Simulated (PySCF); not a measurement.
Input file for PySCF: R-MP2/6-31G* on C2H4 (SMILES C=C), a point of a bond scan (R = 1.987 Å).

```python
from pyscf import gto, scf, dft, mp
from pyscf.data.elements import chemcore

mol = gto.M(
    atom='''
    C    -0.66203009   -0.00497945   -0.01848744
    C     1.32406018    0.00995890    0.03697488
    H    -1.23918624    0.91176517   -0.00780313
    H    -1.22384631   -0.93029085   -0.06097800
    H     1.90121633   -0.90678572    0.02629057
    H     1.88587640    0.93527030    0.07946544
    ''',
    basis='6-31g*',
    cart=True,
    charge=0, spin=0, verbose=3, max_memory=1800)
mf = scf.RHF(mol)
mf.conv_tol = 1e-8
mf.max_cycle = 100
mf.kernel()
if not mf.converged:
    mf = mf.newton().run(mf.mo_coeff, mf.mo_occ)
pt = mp.MP2(mf, frozen=chemcore(mol)).run()
```

Task: Give the final energy of this run.

Result: -78.1205 hartree.
